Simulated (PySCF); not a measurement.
# triplet COF2 at 6 levels

Aim: a comparison of 6 runs (U-revPBE/aug-cc-pVDZ, UBLYP/aug-cc-pVDZ, UCAM-B3LYP/aug-cc-pVDZ, UM06-2X/aug-cc-pVDZ, UTPSS/aug-cc-pVDZ, UCCSD(T)/aug-cc-pVDZ) of triplet COF2. 

The results are computed with PySCF 2.14.0.

## Step 1: The system as given

COF2 has 4 atoms, charge 0, and is taken as a triplet. As SMILES of the parent species, `O=C(F)F`. The coordinates come from a PBE0-D4/def2-TZVP relaxation. That shape belongs to the parent species and isn't relaxed for this state.

Bond lengths: O1–C2 1.169 Å, C2–F3 1.309 Å, C2–F4 1.309 Å. Angles: O1–C2–F3 126.1°, O1–C2–F4 126.1°, F3–C2–F4 107.8°.

## Step 2: The energy at U-revPBE/aug-cc-pVDZ (run 1)

Contents of input.py:

```python
from pyscf import gto, dft

mol = gto.Mole()
mol.atom = 'O -1.242660 -0.157400 0.153910; C -0.091830 -0.011630 0.011370; F 0.845490 -0.826670 0.424670; F 0.488990 0.995700 -0.589960'
mol.spin = 2
mol.max_memory = 1860
mol.basis = 'aug-cc-pvdz'
mol.charge = 0
mol.verbose = 3
mol.build()

myscf = dft.UKS(mol)
myscf.xc = 'revpbe'
myscf.grids.level = 5
myscf.conv_tol = 1e-10
myscf.kernel()
if not myscf.converged:
    myscf = myscf.newton().run(myscf.mo_coeff, myscf.mo_occ)

e_final = myscf.e_tot
print('E = %.10f Eh' % e_final)
```

Command:

```
$ OMP_NUM_THREADS=1 python input.py
```

Output:

```text
WARN: HOMO -0.0438634096682424 >= LUMO -0.390200982372972

WARN: HOMO -0.0612915245926846 >= LUMO -0.247090193470159

WARN: HOMO -0.0658641789610535 >= LUMO -0.322238039237246

WARN: HOMO -0.0635557300346079 >= LUMO -0.311509759377402

WARN: HOMO -0.0692726613781831 >= LUMO -0.313700947518218

WARN: HOMO -0.0673678676035854 >= LUMO -0.311818105964417

WARN: HOMO -0.0682448468620613 >= LUMO -0.312457779256841

WARN: HOMO -0.0681286525007012 >= LUMO -0.312320935031365

WARN: HOMO -0.0681367157502084 >= LUMO -0.31232786755079

WARN: HOMO -0.0681349330658803 >= LUMO -0.312326635194173

WARN: HOMO -0.0681346409812669 >= LUMO -0.312326166276269

WARN: HOMO -0.0681351133556163 >= LUMO -0.312327196543483

WARN: HOMO -0.0681350143337269 >= LUMO -0.312326212082124

converged SCF energy = -312.721631005163  <S^2> = 2.0040078  2S+1 = 3.0026707
E = -312.7216310052 Eh
```

It took 23 s on 1 thread of Arm Neoverse V1, shared host; peak memory 0.46 GiB.

## Step 3: A single-point energy at UBLYP/aug-cc-pVDZ (run 2)

Contents of mol.xyz:

```xyz
4
CF2O
O     -1.242660    -0.157400     0.153910
C     -0.091830    -0.011630     0.011370
F      0.845490    -0.826670     0.424670
F      0.488990     0.995700    -0.589960
```

Contents of calc.py:

```python
from pyscf import gto, dft

system = gto.Mole()
system.atom = 'mol.xyz'
system.max_memory = 1860
system.basis = 'aug-cc-pvdz'
system.verbose = 3
system.spin = 2
system.build()

mf = dft.UKS(system, xc='blyp')
mf.grids.level = 5
mf.conv_tol = 1e-10
mf.kernel()
if not mf.converged:
    mf = mf.newton().run(mf.mo_coeff, mf.mo_occ)

e_final = mf.e_tot
print(f'total energy: {e_final:.8f} hartree')
```

Command:

```
$ OMP_NUM_THREADS=1 python calc.py
```

Output:

```text
WARN: HOMO -0.0428004654696181 >= LUMO -0.39038272447827

WARN: HOMO -0.0643154521303293 >= LUMO -0.246190673095852

WARN: HOMO -0.0675251449647716 >= LUMO -0.325255033514198

WARN: HOMO -0.0653852520624687 >= LUMO -0.313455403126365

WARN: HOMO -0.0706876021102056 >= LUMO -0.316426864996886

WARN: HOMO -0.0687435582501212 >= LUMO -0.314778590259833

WARN: HOMO -0.0696163579817242 >= LUMO -0.315445519826729

WARN: HOMO -0.0695254774102363 >= LUMO -0.315344977155591

WARN: HOMO -0.0695294729869227 >= LUMO -0.315350637860513

WARN: HOMO -0.0695275697442401 >= LUMO -0.315349157958094

WARN: HOMO -0.0695272712056454 >= LUMO -0.315348620428611

WARN: HOMO -0.0695276729048082 >= LUMO -0.315349662407579

WARN: HOMO -0.069527643526393 >= LUMO -0.315348844750666

converged SCF energy = -312.78627792175  <S^2> = 2.0038985  2S+1 = 3.0025979
total energy: -312.78627792 hartree
```

Wall time 23 s (1 thread of Arm Neoverse V1, shared host); peak memory 0.46 GiB.

Runs 3 to 5 aren't shown in full; the table further down has their settings and results.

## Step 4: A single-point energy at UCCSD(T)/aug-cc-pVDZ (run 6)

Contents of start.xyz:

```xyz
4
CF2O
O     -1.242660    -0.157400     0.153910
C     -0.091830    -0.011630     0.011370
F      0.845490    -0.826670     0.424670
F      0.488990     0.995700    -0.589960
```

Contents of calc.py:

```python
from pyscf import gto, scf, cc

mol = gto.M(
    atom='start.xyz',
    basis='aug-cc-pvdz',
    verbose=3,
    max_memory=1860,
    spin=2,
)

mf = scf.UHF(mol)
mf.conv_tol = 1e-10
mf.kernel()
if not mf.converged:
    mf = mf.newton().run(mf.mo_coeff, mf.mo_occ)

mycc = cc.CCSD(mf, frozen=4)
mycc.kernel()
e_t = mycc.ccsd_t()
e_final = mycc.e_tot + e_t
print('Final energy', e_final)
```

Command:

```
$ OMP_NUM_THREADS=1 python calc.py
```

Output:

```text
WARN: HOMO 0.0547858452611214 >= LUMO -0.477829657233851

WARN: HOMO -0.167767764189066 >= LUMO -0.319042890550038

WARN: HOMO -0.138785781170756 >= LUMO -0.186512779603949

WARN: HOMO -0.138005897031945 >= LUMO -0.144255982121273

converged SCF energy = -311.342021027045  <S^2> = 2.0107107  2S+1 = 3.007132
E(UCCSD) = -312.0450002646868  E_corr = -0.7029792376413337
UCCSD(T) correction = -0.0243261397598583
Final energy -312.06932640444666
```

It took 5.5 min on 1 thread of Arm Neoverse V1, shared host; peak memory 2.6 GiB.

## Step 5: The series

| run | level | integration grid | frozen core orbitals | energy (Eh) | dipole moment (D) of the reference | HOMO energy (eV) | ⟨S²⟩ | wall time |
| --- | --- | --- | --- | --- | --- | --- | --- | --- |
| 1 | U-revPBE/aug-cc-pVDZ | 5 | – | -312.721631 | 0.05 | -1.85 | 2.004 | 23 s |
| 2 | UBLYP/aug-cc-pVDZ | 5 | – | -312.786278 | 0.03 | -1.89 | 2.004 | 23 s |
| 3 | UCAM-B3LYP/aug-cc-pVDZ | 5 | – | -312.731690 | 0.57 | -5.24 | 2.006 | 32 s |
| 4 | UM06-2X/aug-cc-pVDZ | 5 | – | -312.706712 | 0.71 | -5.07 | 2.006 | 75 s |
| 5 | UTPSS/aug-cc-pVDZ | 5 | – | -312.848212 | 0.16 | -2.08 | 2.005 | 52 s |
| 6 | UCCSD(T)/aug-cc-pVDZ | – | 4 | -312.069326 | 0.30 | -3.79 | 2.011 | 5.5 min |

## Step 6: Summary of results

```
                                                         quantity          value
                                              run 6: total energy  -312.06933 Eh
                      run 6: dipole moment (Hartree–Fock density)         0.30 D
run 6: HOMO energy (Hartree–Fock orbitals) (highest over α and β)       -3.79 eV
 run 6: LUMO energy (Hartree–Fock orbitals) (lowest over α and β)       -3.64 eV
               run 6: correlation energy (4 core orbitals frozen)     -727.3 mEh
                                            run 6: (T) correction     -24.33 mEh
                         run 6: ⟨S²⟩ of the reference determinant          2.011
                                             run 6: T1 diagnostic          0.030
```

In words: Among the runs that give it from their own density at one geometry, the dipole moment runs from 0.03 D (UBLYP/aug-cc-pVDZ) to 0.71 D (UM06-2X/aug-cc-pVDZ). Totals of different functionals can't be ranked against each other. All runs together took 9 min, the longest 5.5 min.
